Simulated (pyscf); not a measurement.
Routes from H₂Si=S (SMILES [SiH2]=S) + H₂S (SMILES S)

Candidate steps break at most two bonds and form at most two. Each was searched with GFN2-xTB (tblite) first. PySCF, gas phase, ωB97X-D3(BJ)/def2-SVP geometries. Correlated levels are frozen-core, on RHF or UHF. ΔMP2 is the change of the MP2 total energy from the triple- to the quadruple-zeta basis. Energies: CCSD(T)/def2-TZVPP + ΔMP2(QZVPP), kcal/mol, from the separated reactants, singlet surface; ΔG‡ with ideal gas, 1 atm, RRHO with modes under 100 cm⁻¹ raised to 100, one conformer, R ln 2 for chiral ones without a mode under 150 cm⁻¹.

```tsv
products	type	ΔE‡	ΔE	ΔG‡ 298 K	ΔG‡ 900 K	ν‡ (cm⁻¹)
HS–SiH₂–SH	addition across a multiple bond or ene-type step	-2.5	-41.5	7.5	28.0	853i
H₃Si–S–SH	addition across a multiple bond or ene-type step	52.9	-16.1	62.6	81.4	411i
```

Row 1: On the reactant side the descent ends in an adduct with a S–Si contact, 13.5 kcal/mol under the separated species and 6.3 kcal/mol under the saddle at ωB97X-D3(BJ)/def2-TZVP. 

Candidates for which no direct saddle was found, with how the search ended (this doesn't prove that none exists):
- :HSi–S–SH + H₂: saddle search did not converge

Plain bond fissions and candidates not yet searched are not listed, and one of them may be faster. Each barrier is that of the saddle found; lower ones may exist. The CCSD(T) − MP2 part came from the unnamed code, without density fitting, on the same reference. The largest closed-shell T1 diagnostic is 0.036, which may signal static correlation.
